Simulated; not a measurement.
The input, for the program:

```yaml
crystal:
  periodic: [false, false, false]
  atoms:
    - {symbol: Al, position_ang: [0.003199, -0.088082, 0.612406]}
    - {symbol: Be, position_ang: [0.003199, 0.144672, -1.694810]}
    - {symbol: H, position_ang: [0.003199, 0.997345, 1.792000]}
    - {symbol: H, position_ang: [-0.117436, 0.066987, -3.031885]}
basis:
  gaussian: {orbitals: 6-31G}
magnetization: {spin_polarized: false, initial_magnetization: 1}
correlation: {method: fic_mrcisd_q, electrons: outside_noble_gas, diis_vectors: 4}
accuracy: high
output: {forces: true}
```

```sh
$ dft run in.yaml --threads 1 --pin off --events-out ev --progress --plain --max-ram 2393MiB
```

(1) What does the program do with this input?

Results:

(1) Refused. The settings were drawn as a stress test.
```
Error: "diis_vectors" apply only to coupled cluster; leave them out
```

Run time: the CCSD(T)/6-31G run behind this (4 atoms in its input) lasted 0.03 s of wall time on one thread of Intel Xeon Platinum 8581C. The host was shared, so the time is rough. The program was a development build.
